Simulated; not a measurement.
Program: an electronic-structure code.

input.yaml

```yaml
crystal:
  periodic: [false, false, false]
  atoms:
    - { symbol: C, position_ang: [-1.918898, 0.31723, 1.312722] }
    - { symbol: C, position_ang: [-1.364491, 0.265226, 0.096029] }
    - { symbol: C, position_ang: [-0.370446, -0.815712, -0.331857] }
    - { symbol: Cl, position_ang: [-1.199565, -1.915399, -1.609302] }
    - { symbol: C, position_ang: [0.948118, -0.24734, -0.954534] }
    - { symbol: C, position_ang: [1.77252, 0.557764, 0.09265] }
    - { symbol: H, position_ang: [-2.625365, 1.109103, 1.590898] }
    - { symbol: H, position_ang: [-1.690671, -0.426817, 2.086649] }
    - { symbol: H, position_ang: [-1.607492, 1.015599, -0.670454] }
    - { symbol: H, position_ang: [-0.140852, -1.48864, 0.517512] }
    - { symbol: H, position_ang: [0.689229, 0.39899, -1.810698] }
    - { symbol: H, position_ang: [1.547903, -1.091248, -1.336524] }
    - { symbol: H, position_ang: [2.058221, -0.083888, 0.940238] }
    - { symbol: H, position_ang: [2.690441, 0.947199, -0.373298] }
    - { symbol: H, position_ang: [1.189448, 1.407233, 0.479469] }
basis:
  gaussian: { orbitals: STO-3G }
hamiltonian:
  xc: b3lyp
neb:
  order_check: false
  images: 7
  f_tol: 0.03
  max_iterations: 8
  final_atoms:
    - { symbol: H, position_ang: [2.0272938, -0.10979738, 1.00489624] }
    - { symbol: H, position_ang: [1.22489997, 1.38852091, 0.45523487] }
    - { symbol: H, position_ang: [2.73313061, 0.84166434, -0.33121433] }
    - { symbol: H, position_ang: [1.5491422, -1.19590707, -1.24303699] }
    - { symbol: H, position_ang: [0.75479126, 0.29981905, -1.80371138] }
    - { symbol: H, position_ang: [-0.2035741, -1.45799512, 0.57678736] }
    - { symbol: H, position_ang: [-1.54700059, 1.04073293, -0.75870583] }
    - { symbol: H, position_ang: [-1.77418859, -0.28850359, 2.04700369] }
    - { symbol: H, position_ang: [-2.63738157, 1.25713707, 1.46000099] }
    - { symbol: C, position_ang: [1.78895674, 0.50389894, 0.12258993] }
    - { symbol: C, position_ang: [0.96756114, -0.31760651, -0.91417858] }
    - { symbol: Cl, position_ang: [-1.21437574, -1.94286009, -1.56120511] }
    - { symbol: C, position_ang: [-0.38619012, -0.8157527, -0.30708335] }
    - { symbol: C, position_ang: [-1.35568998, 0.31389221, 0.04421849] }
    - { symbol: C, position_ang: [-1.94927503, 0.43205701, 1.23790399] }
  initial_path: idpp
```

Command:

```bash
$ dft run input.yaml --threads 1 --pin off --max-ram 2048MiB --backend cpu --events-out ev --progress --plain --runs-dir out
```

Q: What happens when this is run?

A: The input was rejected before any iteration.

```
Error: 12 input errors — fix all and re-run
  1. invalid value for `neb.final_atoms`: atom 0 is H but atom 0 of crystal.atoms is C — the final endpoint must list the same atoms in the same order
  2. invalid value for `neb.final_atoms`: atom 1 is H but atom 1 of crystal.atoms is C — the final endpoint must list the same atoms in the same order
  3. invalid value for `neb.final_atoms`: atom 2 is H but atom 2 of crystal.atoms is C — the final endpoint must list the same atoms in the same order
  4. invalid value for `neb.final_atoms`: atom 3 is H but atom 3 of crystal.atoms is Cl — the final endpoint must list the same atoms in the same order
  5. invalid value for `neb.final_atoms`: atom 4 is H but atom 4 of crystal.atoms is C — the final endpoint must list the same atoms in the same order
  6. invalid value for `neb.final_atoms`: atom 5 is H but atom 5 of crystal.atoms is C — the final endpoint must list the same atoms in the same order
  7. invalid value for `neb.final_atoms`: atom 9 is C but atom 9 of crystal.atoms is H — the final endpoint must list the same atoms in the same order
  8. invalid value for `neb.final_atoms`: atom 10 is C but atom 10 of crystal.atoms is H — the final endpoint must list the same atoms in the same order
  9. invalid value for `neb.final_atoms`: atom 11 is Cl but atom 11 of crystal.atoms is H — the final endpoint must list the same atoms in the same order
 10. invalid value for `neb.final_atoms`: atom 12 is C but atom 12 of crystal.atoms is H — the final endpoint must list the same atoms in the same order
 11. invalid value for `neb.final_atoms`: atom 13 is C but atom 13 of crystal.atoms is H — the final endpoint must list the same atoms in the same order
 12. invalid value for `neb.final_atoms`: atom 14 is C but atom 14 of crystal.atoms is H — the final endpoint must list the same atoms in the same order
```

Timing: the B3LYP/STO-3G path search behind this (15 atoms in its input) lasted 0.02 s of wall time on one thread of Intel Xeon 6975P-C (Granite Rapids). The host was shared, so the time is rough. The program was a development build.
